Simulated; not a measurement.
1T (CdI2-type) TiTe2, treated with BLYP (PAW).

Run with plane-wave cutoff 520 eV, 18×18×10 k mesh (along the axes of the cell as run), Fermi–Dirac smearing 0.05 eV, no spin polarisation, scalar-relativistic PAW data made under PBE.

Response to compression and expansion:

Shape and atoms are relaxed at each volume.

| V (Å³/atom) | P (GPa) | c (Å) | a (Å) |
|---|---|---|---|
| 48.482 | 0.01 | 11.018 | 3.904 |
| 49.492 | 0.01 | 11.247 | 3.904 |
| 50.502 | 0.00 | 11.470 | 3.905 |
| 51.512 | -0.01 | 11.695 | 3.906 |
| 52.522 | 0.00 | 11.929 | 3.905 |

Note: the cell comes from a level without a dispersion term, which matters for the spacing of layers, chains or molecules; the volume lies 89 % above that of the published cell; the cell has widely spaced layers and the level no dispersion term, and they are practically unbound here: the pressures are zero within the noise of the relaxation, c merely follows the volume that is set, and the middle row is where the free relaxation stopped on a flat energy curve, not a meaningful equilibrium spacing.
